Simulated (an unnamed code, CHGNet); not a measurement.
## Ge (P6₃/mmc, No. 194, 8 atoms in the cell; start mp-1091415; another form than the element's usual one): c axis length by level of theory

No measured value is used here.

| level (code) | value (Å) |
|---|---|
| CHGNet 0.3.0 | 13.428 |
| LDA (unnamed code) | 13.018 |
| PBE (unnamed code) | 13.336 |
| PBEsol (unnamed code) | 13.145 |
| PBE-D3(BJ) (unnamed code) | 13.204 |
| PBE-D4 (unnamed code) | 13.195 |

CHGNet 0.3.0, LDA, PBE, PBEsol, PBE-D3(BJ), PBE-D4: the relaxation could not lower the start's symmetry, so the cell can be a saddle point above a distorted one. The unnamed code's density-functional and Hartree–Fock values are scalar-relativistic unless marked +SOC, with PAW data made under PBE.

Machine-learned potentials (CHGNet 0.3.0) are trained on DFT data: a solid inside that data is no test of them.

A start named mp-… is a Materials Project structure, which need not be a measured phase.

The unnamed code is a program for electronic structure.
